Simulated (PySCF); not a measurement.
# HS− (hydrosulfide) at 6 levels

Wanted: a comparison of 6 runs (HF/STO-3G, HF/def2-SVP, TPSSh/3-21G, B3LYP/6-31G*, TPSSh/def2-SVP) of HS− (hydrosulfide). 

The calculation is run with PySCF 2.14.0.

**1. Starting point**

HS− has 2 atoms, charge -1, and is taken as a singlet. As SMILES, `[SH-]`. The shape is that of a PBE0-D4/def2-TZVPD optimisation.

Bond lengths: S1–H2 1.346 Å.

**2. Energy and forces at HF/STO-3G (run 1)**

The input, input.py:

```python
# [SH-]
from pyscf import gto, scf

system = gto.M(
    atom='S 0.574700 -0.187900 0.295500; H -0.574700 0.187900 -0.295500',
    basis='sto-3g',
    max_memory=1860,
    charge=-1,
    verbose=3,
)

myscf = scf.RHF(system)
myscf.conv_tol = 1e-10
myscf.kernel()
if not myscf.converged:
    myscf = myscf.newton().run(myscf.mo_coeff, myscf.mo_occ)

energy = myscf.e_tot
print('E = %.10f Eh' % energy)
grad = myscf.nuc_grad_method().kernel()
dip = myscf.dip_moment()
pop, q = myscf.mulliken_pop()
```

Run with:

```sh
$ OMP_NUM_THREADS=1 python input.py
```

The program printed:

```text
converged SCF energy = -393.505781565797
E = -393.5057815658 Eh
--------------- RHF gradients ---------------
         x                y                z
0 S     0.0001575281    -0.0000515043     0.0000809980
1 H    -0.0001575281     0.0000515043    -0.0000809980
----------------------------------------------

WARN: System has nonzero charge -1; the dipole moment is origin-dependent.
Location of origin: [0. 0. 0.]

Dipole moment(X, Y, Z, Debye): -2.38772,  0.78067, -1.22772
 ** Mulliken pop  **
pop of  0 S 1s            1.99995
pop of  0 S 2s            1.99811
pop of  0 S 3s            1.91123
pop of  0 S 2px           1.98197
pop of  0 S 2py           1.99807
pop of  0 S 2pz           1.99523
pop of  0 S 3px           1.16581
pop of  0 S 3py           1.91083
pop of  0 S 3pz           1.77945
pop of  1 H 1s            1.25935
 ** Mulliken atomic charges  **
charge of    0S =     -0.74065
charge of    1H =     -0.25935
```

Wall time 0.86 s (1 thread of Intel Xeon Platinum 8259CL at 2.50GHz (Skylake/Cascade Lake), shared host); peak memory 0.11 GiB.

**3. Energy and forces at HF/def2-SVP (run 2)**

The input, run.py:

```python
# [SH-]
import pyscf.grad
from pyscf import gto

system = gto.M(
    atom=[
    ('S', (0.574700, -0.187900, 0.295500)),
    ('H', (-0.574700, 0.187900, -0.295500)),
],
    spin=0,
    charge=-1,
    basis='def2-svp',
    max_memory=1860,
    verbose=4,
)

calc0 = system.RHF()
calc0.conv_tol = 1e-10
calc0.kernel()
if not calc0.converged:
    calc0 = calc0.newton().run(calc0.mo_coeff, calc0.mo_occ)

energy = calc0.e_tot
print('Final energy', energy)
grad = calc0.Gradients().kernel()
dip = calc0.dip_moment()
pop, q = calc0.mulliken_pop()
```

Run with:

```sh
$ OMP_NUM_THREADS=1 python run.py
```

The program printed:

```text
PySCF version 2.14.0

[INPUT] num. atoms = 2
[INPUT] num. electrons = 18
[INPUT] charge = -1
[INPUT] spin (= nelec alpha-beta = 2S) = 0
[INPUT] symmetry False subgroup None
[INPUT] Mole.unit = angstrom
[INPUT] Symbol           X                Y                Z      unit          X                Y                Z       unit  Magmom
[INPUT]  1 S      0.574700000000  -0.187900000000   0.295500000000 AA    1.086025603788  -0.355079538806   0.558414069809 Bohr   0.0
[INPUT]  2 H     -0.574700000000   0.187900000000  -0.295500000000 AA   -1.086025603788   0.355079538806  -0.558414069809 Bohr   0.0

nuclear repulsion = 6.29052254661568
number of shells = 11
number of NR pGTOs = 43
number of NR cGTOs = 23
basis = def2-svp
ecp = {}

******** <class 'pyscf.scf.hf.RHF'> ********
method = RHF
initial guess = minao
damping factor = 0
level_shift factor = 0
DIIS = <class 'pyscf.scf.diis.CDIIS'>
diis_start_cycle = 1
diis_space = 8
diis_damp = 0
SCF conv_tol = 1e-10
SCF conv_tol_grad = None
SCF max_cycles = 50
direct_scf = True
direct_scf_tol = 1e-13
Set gradient conv threshold to 1e-05
Initial guess from minao.
init E= -397.691221367554
  HOMO = -0.296304832607236  LUMO = 0.123854912011483  gap/eV = 11.43313
cycle= 1 E= -397.928464772773  delta_E= -0.237  |g|= 0.337  |ddm|= 1.15
  HOMO = 0.013879299968332  LUMO = 0.44122005280749  gap/eV = 11.62853
cycle= 2 E= -397.965481798958  delta_E= -0.037  |g|= 0.111  |ddm|= 0.795
  HOMO = -0.0413231752800501  LUMO = 0.439568745112479  gap/eV = 13.08574
cycle= 3 E= -397.968556665471  delta_E= -0.00307  |g|= 0.0153  |ddm|= 0.14
  HOMO = -0.0449500117707775  LUMO = 0.441916191290163  gap/eV = 13.24830
cycle= 4 E= -397.968715575393  delta_E= -0.000159  |g|= 0.00358  |ddm|= 0.0374
  HOMO = -0.0450750174465726  LUMO = 0.442596475692813  gap/eV = 13.27022
cycle= 5 E= -397.968725441776  delta_E= -9.87e-06  |g|= 0.000443  |ddm|= 0.0114
  HOMO = -0.045174149685394  LUMO = 0.442518181439916  gap/eV = 13.27078
cycle= 6 E= -397.968725569578  delta_E= -1.28e-07  |g|= 0.00012  |ddm|= 0.0012
  HOMO = -0.0451770938211336  LUMO = 0.442540657181036  gap/eV = 13.27148
cycle= 7 E= -397.968725577487  delta_E= -7.91e-09  |g|= 7.43e-06  |ddm|= 0.000305
  HOMO = -0.045178574380167  LUMO = 0.442541229849662  gap/eV = 13.27153
cycle= 8 E= -397.968725577532  delta_E= -4.45e-11  |g|= 1.26e-06  |ddm|= 2.98e-05
  HOMO = -0.0451788886017651  LUMO = 0.442541205546318  gap/eV = 13.27154
Extra cycle  E= -397.968725577534  delta_E= -2.1e-12  |g|= 4.2e-07  |ddm|= 3.02e-06
converged SCF energy = -397.968725577534
Final energy -397.968725577534

******** <class 'pyscf.grad.rhf.Gradients'> for <class 'pyscf.scf.hf.RHF'> ********
unit = Eh/Bohr
--------------- RHF gradients ---------------
         x                y                z
0 S    -0.0016813387     0.0005497190    -0.0008645129
1 H     0.0016813387    -0.0005497190     0.0008645129
----------------------------------------------

WARN: System has nonzero charge -1; the dipole moment is origin-dependent.
Location of origin: [0. 0. 0.]

Dipole moment(X, Y, Z, Debye): -2.94729,  0.96363, -1.51544
 ** Mulliken pop  **
pop of  0 S 1s            1.99948
pop of  0 S 2s            1.99121
pop of  0 S 3s            1.06019
pop of  0 S 4s            0.86299
pop of  0 S 2px           1.97740
pop of  0 S 2py           1.98159
pop of  0 S 2pz           1.98085
pop of  0 S 3px           0.47883
pop of  0 S 3py           0.61281
pop of  0 S 3pz           0.58919
pop of  0 S 4px           0.78572
pop of  0 S 4py           1.31727
pop of  0 S 4pz           1.22354
pop of  0 S 3dxy          0.00442
pop of  0 S 3dyz          0.00119
pop of  0 S 3dz^2         0.00127
pop of  0 S 3dxz          0.01053
pop of  0 S 3dx2-y2       0.00798
pop of  1 H 1s            0.72972
pop of  1 H 2s            0.35227
pop of  1 H 2px           0.01376
pop of  1 H 2py           0.00844
pop of  1 H 2pz           0.00937
 ** Mulliken atomic charges  **
charge of    0S =     -0.88645
charge of    1H =     -0.11355
```

Wall time 0.9 s (1 thread of Intel Xeon Platinum 8259CL at 2.50GHz (Skylake/Cascade Lake), shared host); peak memory 0.12 GiB.

Run 3 isn't shown in full; the table further down has it.

**4. Energy and forces at B3LYP/6-31G(d) (spherical functions) (run 4)**

The input, input.xyz:

```xyz
2

S      0.574700    -0.187900     0.295500
H     -0.574700     0.187900    -0.295500
```

The input, job.py:

```python
import pyscf.grad
from pyscf import gto, dft

mol = gto.M(
    atom='input.xyz',
    charge=-1,
    max_memory=1860,
    verbose=4,
    basis='6-31g*',
)

calc0 = dft.RKS(mol)
calc0.xc = 'b3lyp'
calc0.grids.level = 5
calc0.conv_tol = 1e-10
calc0.kernel()
if not calc0.converged:
    calc0 = calc0.newton().run(calc0.mo_coeff, calc0.mo_occ)

e_tot = calc0.e_tot
print('E(%s) = %.9f' % ('B3LYP', e_tot))
grad = calc0.Gradients().kernel()
dip = calc0.dip_moment()
pop, q = calc0.mulliken_pop()
```

Run with:

```sh
$ OMP_NUM_THREADS=1 python job.py
```

The program printed:

```text
PySCF version 2.14.0

[INPUT] num. atoms = 2
[INPUT] num. electrons = 18
[INPUT] charge = -1
[INPUT] spin (= nelec alpha-beta = 2S) = 0
[INPUT] symmetry False subgroup None
[INPUT] Mole.unit = angstrom
[INPUT] Symbol           X                Y                Z      unit          X                Y                Z       unit  Magmom
[INPUT]  1 S      0.574700000000  -0.187900000000   0.295500000000 AA    1.086025603788  -0.355079538806   0.558414069809 Bohr   0.0
[INPUT]  2 H     -0.574700000000   0.187900000000  -0.295500000000 AA   -1.086025603788   0.355079538806  -0.558414069809 Bohr   0.0

nuclear repulsion = 6.29052254661568
number of shells = 10
number of NR pGTOs = 55
number of NR cGTOs = 20
basis = 6-31g*
ecp = {}

[... 47 lines left out ...]
converged SCF energy = -398.803142298983
E(B3LYP) = -398.803142299

******** <class 'pyscf.grad.rks.Gradients'> for <class 'pyscf.dft.rks.RKS'> ********
unit = Eh/Bohr
grid_response = False
--------------- RKS gradients ---------------
         x                y                z
0 S    -0.0068332254     0.0022339377    -0.0035136671
1 H     0.0068332436    -0.0022341613     0.0035135027
----------------------------------------------

WARN: System has nonzero charge -1; the dipole moment is origin-dependent.
Location of origin: [0. 0. 0.]

Dipole moment(X, Y, Z, Debye): -3.24762,  1.06182, -1.66987
 ** Mulliken pop  **
pop of  0 S 1s            1.99972
pop of  0 S 2s            1.99644
pop of  0 S 3s            1.29588
pop of  0 S 4s            0.63880
pop of  0 S 2px           1.98842
pop of  0 S 2py           1.99067
pop of  0 S 2pz           1.99027
pop of  0 S 3px           0.85915
pop of  0 S 3py           1.06453
pop of  0 S 3pz           1.02832
pop of  0 S 4px           0.44133
pop of  0 S 4py           0.86832
pop of  0 S 4pz           0.79303
pop of  0 S 3dxy          0.00450
pop of  0 S 3dyz          0.00122
pop of  0 S 3dz^2         0.00134
pop of  0 S 3dxz          0.01058
pop of  0 S 3dx2-y2       0.00804
pop of  1 H 1s            0.50972
pop of  1 H 2s            0.50973
 ** Mulliken atomic charges  **
charge of    0S =     -0.98055
charge of    1H =     -0.01945
```

It took 2.3 s on 1 thread of Intel Xeon Platinum 8259CL at 2.50GHz (Skylake/Cascade Lake), shared host; peak memory 0.27 GiB.

Run 5 isn't shown in full; the table further down has it.

**5. Energy and forces at TPSSh/def2-SVP (run 6)**

The input, input.py:

```python
import pyscf.grad
from pyscf import gto, dft

mol = gto.Mole()
mol.atom = [
    ('S', (0.574700, -0.187900, 0.295500)),
    ('H', (-0.574700, 0.187900, -0.295500)),
]
mol.spin = 0
mol.verbose = 3
mol.charge = -1
mol.max_memory = 1860
mol.basis = 'def2-svp'
mol.build()

mf = dft.RKS(mol, xc='tpssh')
mf.grids.level = 5
mf.conv_tol = 1e-10
mf.kernel()
if not mf.converged:
    mf = mf.newton().run(mf.mo_coeff, mf.mo_occ)

e_tot = mf.e_tot
print(f'total energy: {e_tot:.8f} hartree')
grad = mf.Gradients().kernel()
mf.analyze()
```

Run with:

```sh
$ OMP_NUM_THREADS=1 python input.py
```

The program printed:

```text
converged SCF energy = -398.680619382296
total energy: -398.68061938 hartree
--------------- RKS gradients ---------------
         x                y                z
0 S    -0.0073247047     0.0023960300    -0.0037664353
1 H     0.0073256179    -0.0023950788     0.0037667684
----------------------------------------------
**** MO energy ****
MO #1   energy= -88.3357473748286  occ= 2
MO #2   energy= -7.49935688265243  occ= 2
MO #3   energy= -5.45869226475926  occ= 2
MO #4   energy= -5.44833184527352  occ= 2
MO #5   energy= -5.44833183050737  occ= 2
MO #6   energy= -0.337221773531192 occ= 2
MO #7   energy= -0.0570822843610443 occ= 2
MO #8   energy= 0.0885309721050403 occ= 2
MO #9   energy= 0.0885309995788654 occ= 2
MO #10  energy= 0.306697385712271  occ= 0
MO #11  energy= 0.606707829867865  occ= 0
MO #12  energy= 0.699956618258933  occ= 0
MO #13  energy= 0.955877414081148  occ= 0
MO #14  energy= 0.955877465415114  occ= 0
MO #15  energy= 1.02547487811997   occ= 0
MO #16  energy= 1.02547499139747   occ= 0
MO #17  energy= 1.02710491378058   occ= 0
MO #18  energy= 1.02710495199684   occ= 0
MO #19  energy= 1.05811001879119   occ= 0
MO #20  energy= 1.33801045085868   occ= 0
MO #21  energy= 1.87367486106556   occ= 0
MO #22  energy= 1.8736748902111    occ= 0
MO #23  energy= 2.50983578137699   occ= 0
 ** Mulliken atomic charges  **
charge of    0S =     -0.97612
charge of    1H =     -0.02388

WARN: System has nonzero charge -1; the dipole moment is origin-dependent.
Location of origin: [0. 0. 0.]

Dipole moment(X, Y, Z, Debye): -2.94650,  0.96337, -1.51503
```

Wall time 3.6 s (1 thread of Intel Xeon Platinum 8259CL at 2.50GHz (Skylake/Cascade Lake), shared host); peak memory 0.3 GiB.

**6. The series**

```
run                               level  integration grid  Cartesian functions  energy (Eh)  HOMO energy (eV)  LUMO energy (eV)  HOMO–LUMO gap (eV)  wall time
  1                           HF/STO-3G                 –                   no  -393.505782              5.16             25.47               20.31     0.86 s
  2                         HF/def2-SVP                 –                   no  -397.968726             -1.23             12.04               13.27      0.9 s
  3                         TPSSh/3-21G                 5                   no  -396.844390              1.87              8.81                6.94      2.5 s
  4  B3LYP/6-31G* (spherical functions)                 5                   no  -398.803142              1.29              8.54                7.25      2.3 s
  5  B3LYP/6-31G* (Cartesian functions)                 5                  yes  -398.806120              1.29              8.54                7.24      2.5 s
  6                      TPSSh/def2-SVP                 5                   no  -398.680619              2.41              8.35                5.94      3.6 s
```

**7. Summary of results**

```
                                                    quantity          value
                                         run 6: total energy  -398.68062 Eh
                                          run 6: HOMO energy        2.41 eV
                                          run 6: LUMO energy        8.35 eV
run 6: HOMO–LUMO gap (to an unbound level, set by the basis)        5.94 eV
                             run 6: largest force on an atom     0.441 eV/Å
```

What this shows: The HOMO–LUMO gap runs from 5.94 eV (TPSSh/def2-SVP) to 20.31 eV (HF/STO-3G). The two ends differ in method and basis. The empty levels of an anion lie above zero and hang on the basis. Totals of different functionals can't be ranked against each other. In runs 1, 3, 4, 5, 6 the HOMO lies above zero, so the outermost electron may be held by the basis alone. In run 1 the basis is minimal, so the values are rough. All runs together took 13 s, the longest 3.6 s.
